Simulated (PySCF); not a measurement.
The group X on NC-X is varied. Gas-phase values, no solvent. Strings in code marks are SMILES. All members: neutral, multiplicity 1. Level: B3LYP-D3(BJ)/def2-TZVP (PySCF). B3LYP has the VWN-RPA correlation part, as in Gaussian. Delta-SCF ions had no search for a lower state.  The removal energy is E(N − 1 electrons) − E(N electrons) at the parent's geometry; ε(HOMO) is measured against the vacuum level.

| species | −ε(HOMO) (eV) | vertical ionisation energy (Delta-SCF) (eV) |
|---|---|---|
| `CNC#N` | 7.28 | withheld |
| `N#CC=S` | 7.43 | 9.99 |
| `CSC#N` | 7.44 | 9.94 |
| `C=CC#N` | 8.23 | 10.77 |
| `N#CO` | 8.78 | 11.98 |
| `CC#N` | 9.23 | 12.25 |
| `C#N` | 10.17 | 13.73 |

Task: Fit vertical ionisation energy (Delta-SCF) = a + b·x to the 6 complete rows by least squares, with x = −ε(HOMO) in eV. Give a, b and the rms residual, and predict the withheld value.

Result: Means of the 6 rows: x̄ = 8.5467, ȳ = 11.443 eV. Σ(x − x̄)² = 5.7285 and Σ(x − x̄)(y − ȳ) = 7.8883, so b = 1.377 and a = ȳ − b·x̄ = -0.326 eV. The rms residual is 0.148 eV. At x = 7.28 the line gives 9.70 eV, outside the range of the fitted rows. The run for `CNC#N` gave 9.89 eV, so the line is off by 0.19 eV, within twice the rms residual.

Codes: PySCF.
